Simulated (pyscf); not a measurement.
5 gas-phase steps of one pattern: atom transfer on the doublet surface, B–Cl or Cl–Ga or Cl–In broken and Cl–H formed. Optimised with ωB97X-D3(BJ)/def2-SVP in PySCF. Electronic energies in kJ/mol, from the separated reactants; ΔE‡ and ΔE at ωB97M-D3(BJ)/def2-TZVP. Rows were drawn at random from the steps of this pattern with a verified saddle, stable references and no exit in the data more than 5 kcal/mol lower.

| row | step | ΔE | ΔE‡ |
|---|---|---|---|
| 1 | Cl–In(Cl)–Cl (SMILES [Cl][In]([Cl])[Cl]) + H• (SMILES [H]) → HCl (SMILES Cl) + [Cl–In–Cl]• (SMILES [Cl][In][Cl]) | -84.3 | 37.0 |
| 2 | HO–Ga(Cl)–Cl (SMILES [OH][Ga]([Cl])[Cl]) + H• (SMILES [H]) → [HO–Ga–Cl]• (SMILES [OH][Ga][Cl]) + HCl (SMILES Cl) | -26.0 | 59.4 |
| 3 | H₂N–Ga(Cl)–Cl (SMILES [NH2][Ga]([Cl])[Cl]) + H• (SMILES [H]) -> [H₂N–Ga–Cl]• (SMILES [NH2][Ga][Cl]) + HCl (SMILES Cl) | -11.6 | 64.5 |
| 4 | H₃C–Ga(CH₃)–Cl (SMILES [CH3][Ga]([CH3])[Cl]) + H• (SMILES [H]) → [H₃C–Ga–CH₃]• (SMILES [CH3][Ga][CH3]) + HCl (SMILES Cl) | +22.1 | ? |
| 5 | H₂N–B(NH₂)–Cl (SMILES NB(N)Cl) + H• (SMILES [H]) -> [H₂N–B–NH₂]• (SMILES N[B]N) + HCl (SMILES Cl) | +89.5 | 124.4 |

Problem. From a straight line through the complete rows, estimate the missing barrier and say how far the line can be trusted.

Solution. Over the 4 complete rows the means are -8.1 (ΔE) and 71.3 (ΔE‡); least squares gives b = 0.51 and a = 75.5 kJ/mol, with residuals of 4.0 kJ/mol (root mean square; largest 5.1, row 3). For row 4: 75.5 + 0.51 × (+22.1) = 86.8 kJ/mol. The computed barrier is 76.7 kJ/mol, 10.1 under the line. So the line can be trusted only for a rough estimate: it misses the withheld row by 10.1 kJ/mol, though no fitted row is off by more than 5.1. Small residuals over 4 rows that mix B, Ga and In don't bound the error on a new row. Each barrier is that of the saddle found. Elements up to Kr have no core potential and no relativistic terms here. Elements past Kr carry the def2 core potentials, without spin-orbit coupling.
